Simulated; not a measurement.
Stretching the S1–H2 bond in SH (multiplicity 2 held). Energies count from the point at 1.347 Å.


R- and RO- levels are restricted; in cc, def2 and unpolarised 6-31G sets they are followed outwards from rest. Active spaces are followed from rest. Curves can end on different states.

Cores are frozen in the correlated methods.

Codes used: the program.

Give the energy at R = 5.389 Å at the level RO-MP2/cc-pV(T+d)Z.

347 kJ/mol

Doubts at one or more of the structures used: a restricted determinant that unrestricted orbitals would lower (RO-MP2/cc-pV(T+d)Z).
